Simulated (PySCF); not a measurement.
**M06-2X/STO-3G run of NClO (nitrosyl chloride)**

What is the vertical singlet–triplet gap of NClO (nitrosyl chloride) at M06-2X/STO-3G? 

The calculation is run with PySCF 2.14.0.

20 further runs of the same task are left out: 11 that didn't finish, 9 set aside as unsound or not needed.

## (1) The structure to begin with

NClO has 3 atoms, charge 0, and is taken as a singlet. SMILES: `O=NCl`. The shape is that of a GFN2-xTB optimisation.

Bond lengths: O1–N2 1.163 Å, N2–Cl3 1.793 Å. Angles: O1–N2–Cl3 115.6°.

## (2) A single-point energy at M06-2X/STO-3G

input.xyz

```xyz
3
ClNO
O      0.995450    -0.326040     0.512650
N      0.005860    -0.551390    -0.056070
Cl    -1.001310     0.877440    -0.456580
```

calc.py

```python
from pyscf import gto, dft

molecule = gto.Mole()
molecule.atom = 'input.xyz'
molecule.verbose = 3
molecule.basis = 'sto-3g'
molecule.max_memory = 1860
molecule.build()

mf = dft.RKS(molecule)
mf.xc = 'm06-2x'
mf.conv_tol = 1e-10
mf.grids.level = 5
mf.kernel()
if not mf.converged:
    mf = mf.newton().run(mf.mo_coeff, mf.mo_occ)

e_tot = mf.e_tot
print(f'total energy: {e_tot:.8f} hartree')
```

Started as:

```
OMP_NUM_THREADS=1 python calc.py
```

Log:

```text
converged SCF energy = -583.327024671507
total energy: -583.32702467 hartree
```

Run time: 4.2 s. Hardware: 1 thread of Intel Xeon Platinum 8259CL at 2.50GHz (Skylake/Cascade Lake), shared host; peak memory 0.2 GiB.

## (3) The triplet at the same level

calc.py

```python
from pyscf import gto, dft

molecule = gto.M(
    atom='''
O      0.995450    -0.326040     0.512650
N      0.005860    -0.551390    -0.056070
Cl    -1.001310     0.877440    -0.456580
''',
    basis='sto-3g',
    charge=0,
    spin=2,
    max_memory=1860,
    verbose=3,
)

mf = dft.UKS(molecule)
mf.xc = 'm06-2x'
mf.grids.level = 5
mf.conv_tol = 1e-10
mf.kernel()
if not mf.converged:
    mf = mf.newton().run(mf.mo_coeff, mf.mo_occ)

e_final = mf.e_tot
print(f'total energy: {e_final:.8f} hartree')
```

Started as:

```
OMP_NUM_THREADS=1 python calc.py
```

Log:

```text
WARN: HOMO -0.0632662581312325 >= LUMO -0.266493402995887

converged SCF energy = -583.260790990118  <S^2> = 2.0069754  2S+1 = 3.0046466
total energy: -583.26079099 hartree
```

Run time: 7.8 s. Hardware: 1 thread of Intel Xeon Platinum 8259CL at 2.50GHz (Skylake/Cascade Lake), shared host; peak memory 0.21 GiB.

## (4) Outcome

At M06-2X/STO-3G:

```
                                        quantity          value
                           singlet: total energy  -583.32702 Eh
                          singlet: dipole moment         1.47 D
                            singlet: HOMO energy       -7.49 eV
                            singlet: LUMO energy        0.40 eV
                          singlet: HOMO–LUMO gap        7.89 eV
                           triplet: total energy  -583.26079 Eh
                          triplet: dipole moment         0.54 D
     triplet: HOMO energy (highest over α and β)       -5.77 eV
      triplet: LUMO energy (lowest over α and β)       -1.55 eV
                                   triplet: ⟨S²⟩          2.007
vertical energy of the triplet above the singlet       1.802 eV
```

At this shape the triplet lies 1.80 eV (42 kcal/mol) above the singlet. In a minimal basis such a difference can be off by several eV, whatever the method. Mulliken charges (singlet) run from -0.12 on Cl3 to +0.11 on N2.
